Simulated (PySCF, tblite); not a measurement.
# C₃H₈S: deprotonation, part 3 of 3

tblite 0.8.0 and PySCF 2.14.0. Atoms count from 0.

## 15. Infrared spectrum with GFN2-xTB

The job: settings as JSON, then the geometry in Å.

```
{"job": {"kind": "ir", "xc": "GFN2-xTB", "basis": "xTB"}, "charge": -1, "multiplicity": 1}
C      0.594961     1.115346    -0.399681
C      0.113269     0.040890     0.561884
C     -1.197148    -0.554123     0.071728
S      1.347981    -1.241341     0.706139
H     -0.095007     1.968201    -0.371766
H      0.665168     0.793428    -1.460959
H      1.583823     1.473003    -0.102135
H     -1.178910    -0.923623    -0.976113
H     -1.492437    -1.393050     0.706771
H     -1.987438     0.205419     0.126209
H      1.611920    -1.866460    -0.515351
```

Output:

```text
mode    cm-1     km/mol
  1     206.0     23.74
  2     225.5      0.01
  3     273.1     43.29
  4     302.9      0.59
  5     329.1      6.28
  6     394.3     10.12
  7     532.1     65.07
  8     713.6     88.74
  9     891.9      2.25
 10     943.1      0.01
 11     984.0      3.44
 12    1050.4     25.75
 13    1129.8     11.65
 14    1145.3     17.35
 15    1385.9     29.35
 16    1401.3     28.55
 17    1511.1      2.91
 18    1520.3      1.78
 19    1526.0      0.68
 20    1527.5     19.70
 21    1741.1    815.24
 22    2672.9     31.71
 23    2688.1    393.67
 24    2890.3      5.33
 25    2902.5    348.98
 26    2958.3    144.32
 27    2963.7     38.83
ZPE 220.173  H(298)-E 238.497  G(298)-E 144.974 kJ/mol  S 313.68 J/(mol K)
```

Which atoms move in the most intense modes:

```
cm⁻¹  km/mol                                atoms
 273    43.3  C1 27 %, H6 13 %, H8 13 %, H10 11 %
 532    65.1   S3 33 %, C1 26 %, C2 12 %, C0 12 %
 714    88.7                    H10 69 %, C1 14 %
1741   815.2                             H10 94 %
2688   393.7                     H7 47 %, H5 46 %
2902   349.0                     H4 49 %, H9 43 %
2958   144.3                     H6 46 %, H8 46 %
2964    38.8                     H8 47 %, H6 46 %
```

## 16. Relaxing the molecule at PBE0-D3(BJ)/ma-def2-SVP

This step treats C₃H₇S−, `C[C-](C)S`.

The job, as its differences from that of step 15:

```diff
@@ -1,2 +1,2 @@
-{"job": {"kind": "ir", "xc": "GFN2-xTB", "basis": "xTB"}, "charge": -1, "multiplicity": 1}
+{"job": {"xc": "PBE0", "basis": "ma-def2-SVP", "d3": "d3bj", "grid": 1, "kind": "geom"}, "charge": -1, "multiplicity": 1}
 C      0.594961     1.115346    -0.399681
```

Output:

```text
step   0  E = -516.20320000  max force = 0.020432
step   1  E = -516.20653101  max force = 0.006474
step   2  E = -516.20669192  max force = 0.002276
step   3  E = -516.20669151  max force = 0.001175
step   4  E = -516.20672045  max force = 0.000292
step   5  E = -516.20671938  max force = 0.000085
optimisation converged
```

It took 22 s on 1 thread of Arm Neoverse V1, shared host; peak memory 0.43 GiB.

Step by step:

```
step  energy from step 0 (eV)  largest force component (eV/Å)
   0                   0.0000                          1.0507
   1                  -0.0906                          0.3329
   2                  -0.0950                          0.1170
   3                  -0.0950                          0.0604
   4                  -0.0958                          0.0150
   5                  -0.0958                          0.0044
```

Distances of close pairs at the start and the end, largest changes first:

```
  bond  before (Å)  after (Å)  change (Å)
 C1–S3       1.786      1.753      -0.033
 C2–H7       1.111      1.132      +0.021
S3–H10       1.397      1.418      +0.021
 C0–H5       1.111      1.132      +0.021
 C1–C2       1.520      1.503      -0.017
 C0–C1       1.520      1.503      -0.017
 C0–H4       1.097      1.109      +0.011
 C2–H9       1.097      1.109      +0.011
```

The end geometry stands in the next job.

```
                         at the end point                value
  point group (found at 0.08 Å tolerance)                   Cs
rotational constants (GHz, main isotopes)  8.356, 4.727, 3.311
```

## 17. Harmonic vibrations (C₃H₇S−, C[C-](C)S, multiplicity 1): PBE0-D3(BJ)/ma-def2-SVP

The job: settings as JSON, then the geometry in Å.

```
{"job": {"xc": "PBE0", "basis": "ma-def2-SVP", "d3": "d3bj", "grid": 2, "kind": "hessian"}, "charge": -1, "multiplicity": 1}
C      0.621030     1.100427    -0.348198
C      0.172801    -0.035052     0.529014
C     -1.182673    -0.538048     0.117935
S      1.361068    -1.321124     0.602201
H     -0.085962     1.953237    -0.306297
H      0.692530     0.810647    -1.440397
H      1.615548     1.482555    -0.062317
H     -1.207822    -0.911334    -0.950748
H     -1.526170    -1.375880     0.747905
H     -1.950879     0.258801     0.179119
H      1.458579    -1.807591    -0.726501
```

Output:

```text
coarse grid: 9224 points
cycle   1  E = -516.0480828900  dE =  1.860e-01  |g| = 5.388e-01  |ddm| = 4.307e+00
cycle   2  E = -515.5978887087  dE =  4.502e-01  |g| = 1.256e+00  |ddm| = 3.695e+02
cycle   3  E = -516.1459739717  dE = -5.481e-01  |g| = 1.642e-01  |ddm| = 3.594e+02
cycle   4  E = -516.1524609417  dE = -6.487e-03  |g| = 4.790e-02  |ddm| = 3.498e+00
cycle   5  E = -516.1531094224  dE = -6.485e-04  |g| = 5.564e-03  |ddm| = 1.608e+00
cycle   6  E = -516.1531200926  dE = -1.067e-05  |g| = 1.601e-03  |ddm| = 6.084e-01
cycle   7  E = -516.1531212105  dE = -1.118e-06  |g| = 5.221e-04  |ddm| = 2.515e-01
final grid: 82976 points
cycle   8  E = -516.2067149428  dE = -1.560e-05  |g| = 7.040e-03  |ddm| = 2.625e-01
cycle   9  E = -516.2066916268  dE =  2.332e-05  |g| = 1.142e-02  |ddm| = 3.709e-01
cycle  10  E = -516.2067283190  dE = -3.669e-05  |g| = 1.451e-03  |ddm| = 3.444e-01
cycle  11  E = -516.2067289180  dE = -5.990e-07  |g| = 1.990e-04  |ddm| = 4.804e-02
cycle  12  E = -516.2067289294  dE = -1.141e-08  |g| = 4.383e-05  |ddm| = 6.209e-03
cycle  13  E = -516.2067289302  dE = -7.965e-10  |g| = 1.156e-05  |ddm| = 2.451e-03
cycle  14  E = -516.2067289302  dE = -4.775e-11  |g| = 3.114e-06  |ddm| = 5.568e-04
converged SCF energy = -516.2067289302

mode    cm-1
  1     262.7
  2     263.3
  3     319.4
  4     324.5
  5     355.8
  6     453.8
  7     636.4
  8     896.2
  9     946.1
 10     947.9
 11    1004.1
 12    1051.5
 13    1160.5
 14    1201.6
 15    1346.9
 16    1356.9
 17    1424.5
 18    1435.0
 19    1439.5
 20    1446.4
 21    2097.4
 22    2719.0
 23    2747.7
 24    3003.0
 25    3003.0
 26    3094.5
 27    3096.2
ZPE 227.492  H(298)-E 244.687  G(298)-E 153.424 kJ/mol  S 306.10 J/(mol K)
```

Wall time 6.5 min (1 thread of Arm Neoverse V1, shared host); peak memory 1.6 GiB.

Zero-point energy 227.49 kJ/mol (xTB gave 220.17).

## 18. Single point (C3H7S−, C[C-](C)S, multiplicity 1): wB97X-D3(BJ)/ma-def2-TZVP

Geometry: PBE0-D3(BJ)/ma-def2-SVP.

The job, as its differences from that of step 17:

```diff
@@ -1,2 +1,2 @@
-{"job": {"xc": "PBE0", "basis": "ma-def2-SVP", "d3": "d3bj", "grid": 2, "kind": "hessian"}, "charge": -1, "multiplicity": 1}
+{"job": {"kind": "sp", "xc": "wB97X", "basis": "ma-def2-TZVP", "d3": "d3bj", "grid": 2}, "charge": -1, "multiplicity": 1}
 C      0.621030     1.100427    -0.348198
```

Output:

```text
coarse grid: 9224 points
cycle   1  E = -516.7685912318  dE =  2.679e-01  |g| = 4.148e-01  |ddm| = 2.447e+00
cycle   2  E = -516.7866790884  dE = -1.809e-02  |g| = 4.225e-01  |ddm| = 4.776e+00
cycle   3  E = -516.8343880783  dE = -4.771e-02  |g| = 5.485e-02  |ddm| = 3.714e+00
cycle   4  E = -516.8353623342  dE = -9.743e-04  |g| = 2.550e-02  |ddm| = 3.677e-01
cycle   5  E = -516.8356017372  dE = -2.394e-04  |g| = 6.567e-03  |ddm| = 2.455e-01
cycle   6  E = -516.8356431597  dE = -4.142e-05  |g| = 2.145e-03  |ddm| = 1.203e-01
cycle   7  E = -516.8356514370  dE = -8.277e-06  |g| = 8.606e-04  |ddm| = 3.337e-02
final grid: 82976 points
cycle   8  E = -516.8298531487  dE = -3.215e-05  |g| = 2.837e-03  |ddm| = 4.308e-02
cycle   9  E = -516.8298540914  dE = -9.427e-07  |g| = 2.287e-03  |ddm| = 1.212e-02
cycle  10  E = -516.8298552556  dE = -1.164e-06  |g| = 3.300e-04  |ddm| = 7.473e-03
cycle  11  E = -516.8298552967  dE = -4.117e-08  |g| = 2.167e-04  |ddm| = 3.292e-03
cycle  12  E = -516.8298553133  dE = -1.660e-08  |g| = 4.150e-05  |ddm| = 2.368e-03
cycle  13  E = -516.8298553162  dE = -2.815e-09  |g| = 1.639e-05  |ddm| = 1.421e-03
converged SCF energy = -516.8298553162
```

Wall time 9 s (1 thread of Arm Neoverse V1, shared host); peak memory 0.6 GiB.

## 19. Single point (C₃H₇S radical): wB97X-D3(BJ)/ma-def2-TZVP

Geometry: PBE0-D3(BJ)/ma-def2-SVP, that of another charge or spin state.

The job, as its differences from that of step 18:

```diff
@@ -1,2 +1,2 @@
-{"job": {"kind": "sp", "xc": "wB97X", "basis": "ma-def2-TZVP", "d3": "d3bj", "grid": 2}, "charge": -1, "multiplicity": 1}
+{"job": {"kind": "sp", "xc": "wB97X", "basis": "ma-def2-TZVP", "d3": "d3bj", "grid": 2}, "charge": 0, "multiplicity": 2}
 C      0.621030     1.100427    -0.348198
```

Output:

```text
final grid: 82976 points
cycle   1  E = -516.7475630506  dE = -2.077e-02  |g| = 2.848e-01  |ddm| = 1.071e+00
cycle   2  E = -516.7550491333  dE = -7.486e-03  |g| = 2.542e-01  |ddm| = 5.838e-01
cycle   3  E = -516.7890283195  dE = -3.398e-02  |g| = 1.289e-02  |ddm| = 3.093e-01
cycle   4  E = -516.7893055359  dE = -2.772e-04  |g| = 6.392e-03  |ddm| = 7.001e-02
cycle   5  E = -516.7893670336  dE = -6.150e-05  |g| = 1.970e-03  |ddm| = 3.832e-02
cycle   6  E = -516.7893767972  dE = -9.764e-06  |g| = 6.616e-04  |ddm| = 2.187e-02
cycle   7  E = -516.7893775690  dE = -7.718e-07  |g| = 2.857e-04  |ddm| = 4.482e-03
cycle   8  E = -516.7893777375  dE = -1.686e-07  |g| = 1.309e-04  |ddm| = 9.185e-04
cycle   9  E = -516.7893777747  dE = -3.722e-08  |g| = 5.066e-05  |ddm| = 5.173e-04
cycle  10  E = -516.7893777824  dE = -7.636e-09  |g| = 1.801e-05  |ddm| = 2.521e-04
converged SCF energy = -516.7893777824
```

Run time: 16 s. Hardware: 1 thread of Arm Neoverse V1, shared host; peak memory 0.69 GiB.

## 20. Single point (C₃H₇S−, C[C-](C)S, multiplicity 1): wB97X-D3(BJ)/ma-def2-TZVP in N,N-dimethylformamide

Geometry: PBE0-D3(BJ)/ma-def2-SVP.

The job, as its differences from that of step 19:

```diff
@@ -1,2 +1,2 @@
-{"job": {"kind": "sp", "xc": "wB97X", "basis": "ma-def2-TZVP", "d3": "d3bj", "grid": 2}, "charge": 0, "multiplicity": 2}
+{"job": {"kind": "sp", "xc": "wB97X", "basis": "ma-def2-TZVP", "d3": "d3bj", "grid": 2, "solvent": "N,N-dimethylformamide"}, "charge": -1, "multiplicity": 1}
 C      0.621030     1.100427    -0.348198
```

Output:

```text
final grid: 82976 points
cycle   1  E = -516.9160384441  dE = -3.160e-03  |g| = 3.845e-02  |ddm| = 1.816e+00
cycle   2  E = -516.9165110321  dE = -4.726e-04  |g| = 3.167e-02  |ddm| = 9.455e-01
cycle   3  E = -516.9168082133  dE = -2.972e-04  |g| = 6.813e-03  |ddm| = 1.818e-01
cycle   4  E = -516.9168689119  dE = -6.070e-05  |g| = 3.297e-03  |ddm| = 3.290e-01
cycle   5  E = -516.9168802647  dE = -1.135e-05  |g| = 9.462e-04  |ddm| = 1.165e-01
cycle   6  E = -516.9168821074  dE = -1.843e-06  |g| = 3.340e-04  |ddm| = 1.829e-02
cycle   7  E = -516.9168823476  dE = -2.402e-07  |g| = 8.118e-05  |ddm| = 1.056e-02
cycle   8  E = -516.9168823569  dE = -9.294e-09  |g| = 3.541e-05  |ddm| = 1.618e-03
converged SCF energy = -516.9168823569
```

Run time: 9.6 s. Hardware: 1 thread of Arm Neoverse V1, shared host; peak memory 0.71 GiB.

## 21. Deprotonation: wB97X-D3(BJ)/ma-def2-TZVP

This step combines the energies above: geometries from PBE0-D3(BJ)/ma-def2-SVP, zero-point and thermal terms from PBE0-D3(BJ)/ma-def2-SVP.

The job: settings as JSON, then the geometry in Å.

```
{"job": {"kind": "ac", "geom": {"xc": "PBE0", "basis": "ma-def2-SVP", "d3": "d3bj", "grid": 1}, "hess": 1, "level": {"xc": "wB97X", "basis": "ma-def2-TZVP", "d3": "d3bj", "solvents": ["N,N-dimethylformamide"]}}, "charge": 0, "multiplicity": 1}
C      0.619147     1.121441    -0.385839
C      0.137667     0.000125     0.521062
C     -1.201338    -0.573670     0.085857
S      1.406850    -1.307487     0.720635
H     -0.124701     1.934471    -0.421811
H      0.765033     0.757324    -1.415845
H      1.573893     1.539053    -0.036360
H      0.044737     0.386252     1.550415
H     -1.131656    -1.008322    -0.924640
H     -1.542259    -1.362751     0.770862
H     -1.968491     0.217600     0.055898
H      1.421187    -1.705436    -0.571165
```

Output (the driver's rows laid out field by field):

```text
deprotonation site by site, wB97X-D3(BJ)/ma-def2-TZVP // PBE0-D3(BJ)/ma-def2-SVP

row 1
  formula                 C3H7S
  charge                  -1
  multiplicity            1
  smiles                  CC(C)[S-]
  kept                    yes
  pieces                  1
  point_group             Cs
  atom                    3
  element                 S
  electronic              1518.45
  enthalpy                1496.08
  free_energy             1466.61
  solution                N,N-dimethylformamide 1216.28
  share_gas               1.0
  share_solution          N,N-dimethylformamide 1.0

row 2
  formula                 C3H7S
  charge                  -1
  multiplicity            1
  smiles                  C[C-](C)S
  kept                    yes
  pieces                  1
  point_group             Cs
  atom                    1
  element                 C
  electronic              1694.03
  enthalpy                1656.14
  free_energy             1625.24
  solution                N,N-dimethylformamide 1410.42
  vertical_detachment_ev  1.101
  share_gas               1.619e-28
  share_solution          N,N-dimethylformamide 9.731e-35
```

It took 17 min on 1 thread of Arm Neoverse V1, shared host; peak memory 0.71 GiB.

Energy needed to remove a proton (kJ/mol, gas phase, 298 K for the thermal columns):

```
site    product  electronic  enthalpy  free energy
  S3  CC(C)[S-]      1518.5    1496.1       1466.6
  C1  C[C-](C)S      1694.0    1656.1       1625.2
```

Free energies in a continuum (kJ/mol, same sign; the bare proton is left unsolvated, so these are no solution acidities or basicities): N,N-dimethylformamide: S3 1216.3, C1 1410.4.

## 22. What came out

The summary covers parts 1 to 3.

| quantity | value |
| --- | --- |
| strongest single infrared mode (GFN2-xTB) | 2432 cm⁻¹, 134 km/mol |
| zero-point energy (GFN2-xTB) | 63.3 kcal/mol |
| point group | Cs |
| rotational constants (main isotopes) | 7.89, 4.41, 3.16 GHz |
| ΔH of deprotonation, S3 (wB97X-D3(BJ)/ma-def2-TZVP) | 1496.1 kJ/mol |
| ΔH of deprotonation, C1 (wB97X-D3(BJ)/ma-def2-TZVP) | 1656.1 kJ/mol |

In words: No mode is imaginary among the 30: a minimum at this level. The strongest single mode, at 2432 cm⁻¹, moves mainly H11. Unscaled tight-binding wavenumbers are off by several per cent, some by more. Its intensities can rank the bands wrongly. The optimisation took 3 steps and gained 0.037 eV; among the close pairs (by a distance rule), S3–H11 changed most, from 1.332 to 1.352 Å (PBE0/ma-def2-SVP). At wB97X-D3(BJ)/ma-def2-TZVP the ΔH of deprotonation runs from 1496.1 kJ/mol (S3) to 1656.1 kJ/mol (C1).
